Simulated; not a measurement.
**Two structures, one formula**

Two relaxed structures of C₃H₆N (charge +1), singlet (PBE0-D4/def2-TZVP; forces vanish, vibrations not checked).

A:

```tsv
atom	x (Å)	y (Å)	z (Å)
C1	-0.8148	1.1746	-1.0520
C2	-0.7139	0.6226	0.3122
N3	0.1188	-0.2405	0.6595
C4	0.9474	-1.0985	1.0020
H5	-1.8289	0.9922	-1.4229
H6	-0.6979	2.2618	-0.9933
H7	-0.0799	0.7498	-1.7317
H8	-1.3958	0.9692	1.0923
H9	1.9202	-0.7893	1.3839
H10	0.6964	-2.1559	0.9212
```

B:

```xyz
10
angstrom
C -0.9333 1.3563 -1.1237
C -0.2620 0.3806 -0.3153
N 0.2712 -0.3944 0.3268
C 0.9361 -1.3604 1.1270
H -1.8166 0.9009 -1.5792
H -1.2354 2.1985 -0.4953
H -0.2539 1.7054 -1.9059
H 1.2016 -2.2085 0.4958
H 1.8321 -0.9035 1.5474
H 0.2602 -1.6748 1.9224
```

Basis: def2-TZVPP; cores frozen in the correlated methods. B3LYP uses VWN-RPA correlation.

Which structure is lower at CCSD(T), and by how much? (An estimate is asked for; the value comes from the calculation.)

Computed: B, by 0.583 eV (electronic energy, against the other). By their contacts, A is C₃H₆N ([CH2][N][CH][CH3]), total charge +1 and B is C₃H₆N ([CH3][C][N][CH3]), total charge +1.

All methods give the same order:

```
   method  E(B) − E(A) (eV)
   PBE-D4            -0.414
r2SCAN-D4            -0.462
  PBE0-D4            -0.481
 B3LYP-D4            -0.464
  wB97M-V            -0.537
       HF            -0.618
      MP2            -0.781
     CCSD            -0.606
  CCSD(T)            -0.583
```

T1 diagnostic: at most 0.017.

Labels in which every atom is bracketed show which atoms are joined, not bond orders.

For scale, one of the runs: CCSD(T)/def2-TZVPP, 208 basis functions, launched by `dft run in.yaml --threads 2 --pin off --events-out ev --progress --plain --max-ram 4352MiB`. Hardware: 2 CPU threads of an Arm Neoverse V2, shared host. Wall time 80 s; peak host memory 2.9 GiB.
